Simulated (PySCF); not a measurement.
**triplet CHFO at 6 levels**

We compute a comparison of 6 runs (U-r2SCAN/STO-6G, U-wB97X-V/STO-6G, UB2PLYP/STO-6G, UM06-2X/STO-6G, UPBE0/STO-6G, NEVPT2(4,4)/STO-6G) of triplet CHFO. The job is set up through a Python script.

The results are computed with PySCF 2.14.0.

6 further runs of the same task are left out: 1 that didn't finish, 5 set aside as unsound or not needed.

## (1) The structure to begin with

The species is CHFO (4 atoms), meant as a triplet with charge 0. SMILES of the parent species: `O=CF`. Geometry: relaxed at PBE0-D4/def2-TZVP. That shape belongs to the parent species and isn't relaxed for this state.

Bond lengths: O1–C2 1.174 Å, C2–F3 1.336 Å, C2–H4 1.097 Å. Angles: O1–C2–F3 122.9°, O1–C2–H4 127.8°, F3–C2–H4 109.3°.

## (2) The energy at U-r2SCAN/STO-6G (run 1)

File mol.xyz:

```xyz
4
CHFO
O     -0.889340     0.201180     0.827740
C     -0.046400     0.067520     0.021620
F      0.585200    -1.091810    -0.181820
H      0.350540     0.823120    -0.667550
```

File calc.py:

```python
from pyscf import gto, dft

mol = gto.Mole()
mol.atom = 'mol.xyz'
mol.verbose = 4
mol.max_memory = 1860
mol.spin = 2
mol.basis = 'sto-6g'
mol.build()

ks = dft.UKS(mol, xc='r2scan')
ks.conv_tol = 1e-10
ks.grids.level = 5
ks.kernel()
if not ks.converged:
    ks = ks.newton().run(ks.mo_coeff, ks.mo_occ)

e_final = ks.e_tot
print('Final energy', e_final)
```

Started as:

```bash
OMP_NUM_THREADS=1 python calc.py
```

Standard output:

```text
PySCF version 2.14.0

[... 62 lines left out ...]
[... the frontier-level lines of each cycle are left out ...]
[... 11 lines left out ...]
[... 11 lines left out ...]
[... 11 lines left out ...]
[... 1 line left out ...]
cycle= 8 E= -212.551340209239  delta_E= -8.29e-08  |g|= 3.09e-05  |ddm|= 0.00114


cycle= 9 E= -212.551340210664  delta_E= -1.43e-09  |g|= 3.93e-06  |ddm|= 0.000132


cycle= 10 E= -212.551340210689  delta_E= -2.48e-11  |g|= 7.8e-07  |ddm|= 1.66e-05


Extra cycle  E= -212.551340210691  delta_E= -2.16e-12  |g|= 8.65e-07  |ddm|= 6.72e-06
converged SCF energy = -212.551340210691  <S^2> = 2.0021177  2S+1 = 3.0014115
Final energy -212.5513402106913
```

Run time: 6 s. Hardware: 1 thread of Arm Neoverse V1, shared host; peak memory 0.2 GiB.

## (3) A single-point energy at U-wB97X-V/STO-6G (run 2)

File input.xyz:

```xyz
4
CHFO
O     -0.889340     0.201180     0.827740
C     -0.046400     0.067520     0.021620
F      0.585200    -1.091810    -0.181820
H      0.350540     0.823120    -0.667550
```

File job.py:

```python
from pyscf import gto, dft

system = gto.M(
    atom='input.xyz',
    spin=2,
    basis='sto-6g',
    charge=0,
    max_memory=1860,
    verbose=3,
)

mf = dft.UKS(system)
mf.xc = 'wb97x-v'
mf.grids.level = 5
mf.nlcgrids.level = 1
mf.conv_tol = 1e-10
mf.kernel()
if not mf.converged:
    mf = mf.newton().run(mf.mo_coeff, mf.mo_occ)

e_final = mf.e_tot
print('E(%s) = %.9f' % ('WB97X-V', e_final))
```

Started as:

```bash
OMP_NUM_THREADS=1 python job.py
```

Standard output:

```text
WARN: HOMO 0.0591698146306381 >= LUMO -0.349005505187711

converged SCF energy = -212.561018685796  <S^2> = 2.0017736  2S+1 = 3.0011821
E(WB97X-V) = -212.561018686
```

Wall time 23 s (1 thread of Arm Neoverse V1, shared host); peak memory 0.19 GiB.

Runs 3 to 5 aren't shown in full; the table further down has their settings and results.

## (4) A single-point energy at NEVPT2(4,4)/STO-6G (run 6)

File job.py:

```python
import numpy
from pyscf import gto, scf, mp, mcscf, mrpt

mol = gto.Mole()
mol.atom = '''
O     -1.680609     0.380175     1.564202
C     -0.087683     0.127594     0.040856
F      1.105868    -2.063222    -0.343590
H      0.662425     1.555471    -1.261487
'''
mol.verbose = 4
mol.basis = 'sto-6g'
mol.spin = 2
mol.max_memory = 1860
mol.unit = 'bohr'
mol.charge = 0
mol.build()

calc0 = scf.ROHF(mol)
calc0.conv_tol = 1e-10
calc0.kernel()
if not calc0.converged:
    calc0 = calc0.newton().run(calc0.mo_coeff, calc0.mo_occ)

pt = mp.MP2(scf.addons.convert_to_uhf(calc0)).run()
noons, natorbs = mcscf.addons.make_natural_orbitals(pt)
print('natural occupations', numpy.round(noons[:40], 4))
cas = mcscf.CASSCF(calc0, 4, 4)
cas.fix_spin_(ss=2.0)
cas.natorb = True
cas.kernel(natorbs)
e_pt2 = mrpt.NEVPT(cas).kernel()
etot = cas.e_tot + e_pt2
print('E(%s) = %.9f' % ('NEVPT2', etot))
```

Started as:

```bash
OMP_NUM_THREADS=1 python job.py
```

Standard output:

```text
PySCF version 2.14.0

[... 62 lines left out ...]
converged SCF energy = -211.706027518027
[... 32 lines left out ...]
sorting_mo_energy = False
[... 26 lines left out ...]
1-step CASSCF converged in   6 macro ( 65 JK  18 micro) steps
[... 2 lines left out ...]
Natural orbital (expansion on meta-Lowdin AOs) in CAS space
[... 11 lines left out ...]
CASSCF energy = -211.729327668357
[... 6 lines left out ...]
Natural orbital (expansion on meta-Lowdin AOs) in CAS space
[... 19 lines left out ...]
Nevpt2 Energy = -0.054399168916565
E(NEVPT2) = -211.783726837
```

It took 1.2 s on 1 thread of Arm Neoverse V1, shared host; peak memory 0.12 GiB.

## (5) Overview of the runs

```csv
run,level,nlc grid,frozen core orbitals,energy (Eh),dipole moment (D) of the reference,HOMO energy (eV),⟨S²⟩,wall time
1,U-r2SCAN/STO-6G,–,–,-212.551340,0.75,0.70,2.002,6 s
2,U-wB97X-V/STO-6G,1,–,-212.561019,0.71,-3.22,2.002,23 s
3,UB2PLYP/STO-6G,–,3,-212.340097,0.79,-2.76,2.003,5.1 s
4,UM06-2X/STO-6G,–,–,-212.544591,0.75,-2.32,2.001,7.2 s
5,UPBE0/STO-6G,–,–,-212.420401,0.75,-0.76,2.002,4.5 s
6,"NEVPT2(4,4)/STO-6G",–,–,-211.783727,0.92,–,–,1.2 s
```

## (6) Summary of results

```
                                   quantity          value
                        run 6: total energy  -211.78373 Eh
run 6: dipole moment (Hartree–Fock density)         0.92 D
```

In words: Over runs 1, 2, 3, 4, 5 the dipole moment (its size) runs from 0.71 D (U-wB97X-V/STO-6G) to 0.79 D (UB2PLYP/STO-6G). A double hybrid's value is that of its SCF part. Totals of different functionals can't be ranked against each other. In runs 1, 2, 3, 4, 5, 6 the basis is minimal, so the values are rough. All runs together took 47 s, the longest 23 s.
